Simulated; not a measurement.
Saddle point of C2H5ClF (charge -1), singlet ([C₂H₅Cl ([CH3][CH2][Cl]) + F]⁻ → [C₂H₅F ([CH3][CH2][F]) + Cl]⁻; bonds formed: C2–F4; bonds broken: Cl1–C2), PBE0-D4/def2-TZVPD structure:

Cl1  (-2.270, -0.172, -0.700)
C2  (-0.365, -0.376, 0.315)
C3  (0.466, 0.559, -0.498)
F4  (1.213, -0.875, 1.560)
H5  (-0.312, -1.434, 0.139)
H6  (-0.762, -0.059, 1.260)
H7  (0.063, 1.572, -0.461)
H8  (0.497, 0.245, -1.544)
H9  (1.471, 0.539, -0.072)
(Å)

Energies are electronic, without zero-point energy. Barriers and step energies count from the start structure reached by relaxing down the imaginary mode; all methods use the PBE0-D4 structures, on which another method's saddle can fall below an end. Program: an electronic-structure code. Basis: def2-TZVPPD, with def2-QZVPPD for the basis limit. Cores are frozen in the correlated methods. B3LYP uses VWN-RPA correlation. Extrapolation: Hartree–Fock as exp(−7.88 √X), correlation as X^−2.97.

```tsv
method	barrier (kcal/mol)	step energy (kcal/mol)
SPW92	3.71	-21.07
PBE-D4	3.30	-21.16
BLYP-D4	1.26	-21.83
r2SCAN-D4	1.86	-25.89
B97M-V	2.21	-28.55
PBE0-D4	5.57	-26.03
B3LYP-D4	3.35	-25.84
r2SCAN0-D4	?	-28.84
BHLYP-D4	4.78	-30.97
CAM-B3LYP-D4	?	-27.34
wB97X-V	6.35	-27.63
wB97M-V	5.08	-27.73
B2PLYP	4.58	-25.96
PBE-QIDH	6.96	-27.48
RPA on PBE	3.92	-26.10
HF	?	-40.06
MP2	8.16	-24.59
CCSD	6.83	-29.08
CCSD(T)	5.87	-26.85
```

Question: Fill in the withheld barriers. (To be estimated.)

Answer: The calculation gives: r2SCAN0-D4 4.31; HF 4.65; CAM-B3LYP-D4 5.32 kcal/mol. Each is the energy of the saddle less that of the start structure, by the same method.

For comparison, the barrier by CCSD(T) at an estimated basis limit (MP2 extrapolated from triple and quadruple zeta, plus CCSD(T) − MP2 in triple zeta) is 5.65 kcal/mol.

The T1 diagnostic stays at or below 0.018.

Labels in which every atom is bracketed show which atoms are joined, not bond orders.

For scale, one of the runs: CCSD(T)/def2-TZVPPD, 250 basis functions, launched by `dft run in.yaml --threads 4 --pin off --events-out ev --progress --plain --max-ram 9574MiB`. Time: 2.5 min of wall clock on 4 CPU threads of an Arm Neoverse V1; the host was shared. Peak host memory: 5.4 GiB.
